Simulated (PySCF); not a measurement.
## How the method moves the proton affinities of gamma-butyrolactone

Structure: `O=C1CCCO1` (C4H6O2). Atom numbers as in the mapped SMILES `[O:1]=[C:2]1[CH2:3][CH2:4][CH2:5][O:6]1`. These are map numbers, not IUPAC locants.

All levels share the PBE0-D3(BJ)/def2-SVP structures and the GFN2-xTB thermal terms; only the single-point energies (PySCF) change. Values are proton affinities (298 K, kJ/mol).

Measured (NIST Chemistry WebBook): proton affinity (−ΔH) 840 kJ/mol.

| level | O1 | O6 | time |
| --- | --- | --- | --- |
| PBE0-D3(BJ)/def2-SV(P) | 827 | 742 | 9.7 s |
| PBE0-D3(BJ)/6-31+G* | 835 | 747 | 14 s |
| PBE0-D3(BJ)/6-31G | 838 | 788 | 6.4 s |
| PBE0-D3(BJ)/ma-def2-SVP | 843 | 755 | 17 s |
| PBE0-D3(BJ)/6-311+G** | 849 | 767 | 23 s |
| PBE0-D3(BJ)/6-31G* | 852 | 761 | 9.8 s |
| PBE0-D3(BJ)/def2-TZVP | 854 | 764 | – |
| TPSS-D3(BJ)/def2-TZVP (grid 3) | 855 | 781 | 120 s |
| ωB97X-D3(BJ)/def2-TZVP | 856 | 770 | 44 s |
| PBE0-D3(BJ)/def2-SVP | 857 | 767 | 13 s |
| TPSSh-D3(BJ)/def2-TZVP (grid 3) | 858 | 778 | 80 s |
| PBE0-D3(BJ)/cc-pVDZ | 862 | 772 | 14 s |
| HF/def2-TZVP | 875 | 767 | 11 s |

Times are wall times for all single points of a level on 1 thread of Arm Neoverse V1, a shared host; the dash marks the run that also made the structures. TPSS ran on a slower path of this set-up, which computes the density-fitting integrals anew in every SCF cycle while the other levels store them. So the times needn't show the usual order of cost, and those levels read slower than they are.

Hartree-Fock leaves out electron correlation, so its proton affinities can be off by tens of kJ/mol.

The widest spread is that of O1: 48 kJ/mol, from 827 to 875.
